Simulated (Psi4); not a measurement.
**C4H6O2 (methyl acrylate) at CCSD(T)/6-31G(d) (spherical functions)**

Aim: the energy change on altering one bond length of C4H6O2 (methyl acrylate) at CCSD(T)/6-31G* (spherical functions), from 2 runs. 

Program for the calculation: Psi4 1.11.

### Step 1. The molecule

The species is C4H6O2 (12 atoms), meant as a singlet with charge 0. SMILES: `C=CC(=O)OC`. The shape is that of a PBE0-D4/def2-TZVP optimisation. This is one conformer, not always the lowest.

Bond lengths: C1–C2 1.325 Å, C2–C3 1.478 Å, C3–O4 1.203 Å, C3–O5 1.341 Å, O5–C6 1.423 Å, C1–H7 1.084 Å, C1–H8 1.083 Å, C2–H9 1.084 Å, C6–H10 1.091 Å, C6–H11 1.088 Å, C6–H12 1.091 Å. Some angles: C1–C2–C3 120.5°, C2–C3–O4 125.8°, C2–C3–O5 110.7°, O4–C3–O5 123.5°, C3–O5–C6 115.1°, C1–C2–H9 122.5°, C3–C2–H9 117.0°, C2–C1–H7 120.1°, C2–C1–H8 121.6°, O5–C6–H10 110.6°.

### Step 2. A single-point energy at CCSD(T)/6-31G(d) (spherical functions)

Contents of job.in:

```
memory 1.6 GB

molecule {
  0 1
  C     -2.188400     1.173500     0.033200
  C     -0.898000     1.068600     0.317400
  C     -0.132300    -0.126500    -0.095900
  O     -0.573100    -1.071600    -0.696400
  O      1.147600    -0.025700     0.290700
  C      1.973000    -1.129800    -0.060300
  H     -2.692500     0.379400    -0.506600
  H     -2.765600     2.041400     0.327700
  H     -0.356100     1.838200     0.854600
  H      1.998300    -1.261200    -1.143100
  H      2.964900    -0.893300     0.318300
  H      1.599100    -2.048400     0.394500
  units angstrom
  symmetry c1
  no_reorient
  no_com
}

set {
  reference rhf
  puream true
  e_convergence 1e-09
  d_convergence 1e-08
  scf_type pk
  num_frozen_docc 6
}

E, wfn = energy('ccsd(t)/6-31G*', return_wfn=True)
```

Command:

```console
psi4 job.in job.out -n 1
```

job.out, cut to the lines that bear on the results:

```text
[...]
  Running in c1 symmetry.
[...]
  Nuclear repulsion =  228.790797060574874
[...]
  Multiplicity = 1
[...]
  Nalpha       = 23
  Nbeta        = 23
[...]
    Number of basis functions: 96
[...]
   @RHF iter   1:  -304.54247782488159   -1.00446e+00   5.49674e-03 DIIS/ADIIS
[...]
   @RHF iter  14:  -304.67802564903229   -2.04636e-12   2.85756e-09 DIIS
[...]
    Orbital Energies [Eh]
    ---------------------
    Doubly Occupied:
       1A    -20.605093     2A    -20.544718     3A    -11.379995
       4A    -11.280575     5A    -11.253860     6A    -11.243588
       7A     -1.463074     8A     -1.357546     9A     -1.077773
      10A     -0.978918    11A     -0.850520    12A     -0.758502
      13A     -0.710335    14A     -0.673281    15A     -0.670309
      16A     -0.628776    17A     -0.581654    18A     -0.551208
      19A     -0.544971    20A     -0.524174    21A     -0.458024
      22A     -0.445974    23A     -0.391052
[...]
  @RHF Final Energy:  -304.67802564903229
   => Energetics <=
    Nuclear Repulsion Energy =            228.7907970605748744
    One-Electron Energy =                -868.9898002833294868
    Two-Electron Energy =                 335.5209775737223481
    Total Energy =                       -304.6780256490322927
[...]
 Multipole Moments:
 ------------------------------------------------------------------------------------
     Multipole            Electronic (a.u.)      Nuclear  (a.u.)        Total (a.u.)
 ------------------------------------------------------------------------------------
 L = 1.  Multiply by 2.5417464519 to convert [e a0] to [Debye]
 Dipole X            :          4.2325102           -4.0253056            0.2072046
 Dipole Y            :          5.8176571           -5.3054061            0.5122510
 Dipole Z            :          3.7822888           -3.4653798            0.3169090
 Magnitude           :                                                    0.6369978
[...]
      * MP2 total energy                      = -305.522646498098936
[...]
      * CCSD total energy                     = -305.563882369330884
[...]
      * CCSD(T) total energy                  = -305.593356800264644
[...]
```

Wall time 91 s (1 thread of Intel Xeon Platinum 8488C (Sapphire Rapids), shared host); peak memory 0.7 GiB.

### Step 3. The distorted shape at the same level

Contents of c4h6o2.in:

```
memory 1600 MB

molecule system {
  C
  C 1 1.325483
  C 2 1.478302 1 120.54962
  O 3 1.3839 2 125.78175 1 -0.02446
  O 3 1.340807 4 123.54474 2 179.99545
  C 5 1.422506 3 115.11199 4 0.00558
  H 1 1.084479 2 120.08615 3 0.01049
  H 1 1.083116 7 118.31838 2 -179.99542
  H 2 1.083754 1 122.47064 8 -0.00057
  H 6 1.091037 5 110.59856 3 60.11018
  H 6 1.08772 10 110.51664 5 -116.98374
  H 6 1.091087 11 110.51587 10 120.33865
  units angstrom
  symmetry c1
}

set basis 6-31G*
set puream true
set e_convergence 1e-09
set d_convergence 1e-08
set scf_type pk
set num_frozen_docc 6

energy("ccsd(t)")
```

Command:

```console
psi4 -n 1 c4h6o2.in c4h6o2.out
```

c4h6o2.out, cut to the lines that bear on the results:

```text
[...]
  Running in c1 symmetry.
[...]
  Nuclear repulsion =  223.570589347900267
[...]
  Multiplicity = 1
[...]
  Nalpha       = 23
  Nbeta        = 23
[...]
    Number of basis functions: 96
[...]
   @RHF iter   1:  -304.46081115560565   -1.31037e+00   6.13017e-03 ADIIS/DIIS
[...]
   @RHF iter  14:  -304.63243879168198   -5.45697e-12   4.66733e-09 DIIS
[...]
    Orbital Energies [Eh]
    ---------------------
    Doubly Occupied:
       1A    -20.628452     2A    -20.535522     3A    -11.405036
       4A    -11.285422     5A    -11.264411     6A    -11.254298
       7A     -1.456479     8A     -1.265142     9A     -1.086900
      10A     -0.988449    11A     -0.859754    12A     -0.766073
      13A     -0.705414    14A     -0.672307    15A     -0.670800
      16A     -0.609997    17A     -0.585370    18A     -0.541937
      19A     -0.530856    20A     -0.514317    21A     -0.439788
      22A     -0.431368    23A     -0.389444
[...]
  @RHF Final Energy:  -304.63243879168198
   => Energetics <=
    Nuclear Repulsion Energy =            223.5705893479002668
    One-Electron Energy =                -858.6309850587124401
    Two-Electron Energy =                 330.4279569191301675
    Total Energy =                       -304.6324387916819774
[...]
 Multipole Moments:
 ------------------------------------------------------------------------------------
     Multipole            Electronic (a.u.)      Nuclear  (a.u.)        Total (a.u.)
 ------------------------------------------------------------------------------------
 L = 1.  Multiply by 2.5417464519 to convert [e a0] to [Debye]
 Dipole X            :         -0.0004618            0.0010511            0.0005893
 Dipole Y            :          0.2337556            0.7362512            0.9700068
 Dipole Z            :         -0.8010792            1.1508181            0.3497388
 Magnitude           :                                                    1.0311308
[...]
      * MP2 total energy                      = -305.496047200333237
[...]
      * CCSD total energy                     = -305.534213006281448
[...]
      * CCSD(T) total energy                  = -305.567235174661846
[...]
```

Wall time 95 s (1 thread of Intel Xeon Platinum 8488C (Sapphire Rapids), shared host); peak memory 0.7 GiB.

### Step 4. Outcome

At CCSD(T)/6-31G* (spherical functions), 6 core orbitals frozen:

| quantity | value |
| --- | --- |
| first shape: total energy | -305.59336 Eh |
| first shape: HOMO energy (Hartree–Fock orbitals) | -10.64 eV |
| first shape: LUMO energy (Hartree–Fock orbitals) | 3.02 eV |
| first shape: HOMO–LUMO gap (Hartree–Fock orbitals) | 13.66 eV |
| first shape: correlation energy (6 core orbitals frozen) | -915.3 mEh |
| first shape: (T) correction | -29.47 mEh |
| first shape: T1 diagnostic | 0.015 |
| distorted shape: total energy | -305.56724 Eh |
| distorted shape: HOMO energy (Hartree–Fock orbitals) | -10.60 eV |
| distorted shape: LUMO energy (Hartree–Fock orbitals) | 2.36 eV |
| distorted shape: HOMO–LUMO gap (Hartree–Fock orbitals) | 12.96 eV |
| distorted shape: correlation energy (6 core orbitals frozen) | -934.8 mEh |
| distorted shape: (T) correction | -33.02 mEh |
| distorted shape: T1 diagnostic | 0.021 |
| energy change with the C3–O4 bond stretched from 1.203 to 1.384 Å | 0.711 eV |

What this shows: With the C3–O4 bond stretched from 1.203 to 1.384 Å the energy rises by 0.71 eV (68.6 kJ/mol). The first shape isn't relaxed at this level, so the change isn't measured from a minimum. The triples (first shape) make up 3.2 % of the correlation energy. The T1 diagnostic (distorted shape) of 0.021 is above the customary mark for such species, so a single reference may not serve. The triples (distorted shape) make up 3.5 % of the correlation energy.
